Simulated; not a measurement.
`CC[C]=O`• → `[CH2]C1CO1`•  (isomerisation)

Gas-phase electronic energies from the program, PBE0-D4/def2-TZVP geometries. CBS: MP2 limit from def2 TZ/QZ plus the TZ coupled-cluster correction, frozen cores. Functionals use def2-TZVPP. HSE06 is defined as in plane-wave codes. No spin–orbit coupling; open shells (•) take unrestricted orbitals. One conformer a species, not always the lowest.

| level | ΔE (kcal/mol) |
| --- | --- |
| PBE-D4 | 31.1 |
| ωB97X-V | 32.4 |
| ωB97M-V | 32.9 |
| PBE0 | 30.3 |
| HSE06 | 30.3 |
| RPA@PBE/def2-TZVPP | 35.0 |
| CCSD/def2-SVP | 36.7 |
| CCSD/CBS(def2) | 32.7 |

Question: What does CCSD(T)/CBS give? (Estimate.)

Answer: The calculation gave: +33.2 kcal/mol. The listed levels differ from it by -2.1, -0.8, -0.3, -2.9, -2.9, 1.8, 3.5, -0.5 kcal/mol.

Largest T1 diagnostic among the species: 0.017.

Leaving LDA and LC-ωPBE aside and taking each functional with its dispersion term where it has one, the values, not all of them listed here, spread over 5.8 kcal/mol, from r2SCAN0-D4 to BLYP-D4. LDA lies −2.4 kcal/mol from PBE without D4. From PBE to PBE0 (25 % exact exchange), in def2-TZVPP and without D4, ΔE moves by −0.9 kcal/mol. At CCSD(T), def2-SVP lies +4.3 kcal/mol from the extrapolated value and def2-TZVPP +0.4 kcal/mol.

CCSD(T)/CBS has its own doubt, a few kJ/mol and more with outer-core shells, so smaller differences from it don't rank the levels.

Wall times of runs on species here (9 atoms): BLYP-D4/def2-TZVPP single point (2 runs), 0.8 to 1.4 s each; r2SCAN0-D4/def2-TZVPP single point (2 runs), 1.4 to 2.8 s each; wB97X-V/def2-TZVPP single point (2 runs), 2.5 to 4.6 s each; CCSD(T)/def2-TZVPP single point (2 runs), 45 to 75 s each. They ran on 4 threads of AMD EPYC 9R45 or Intel Xeon Platinum 8488C. The hosts were shared, so the times are rough. The program was a development build.
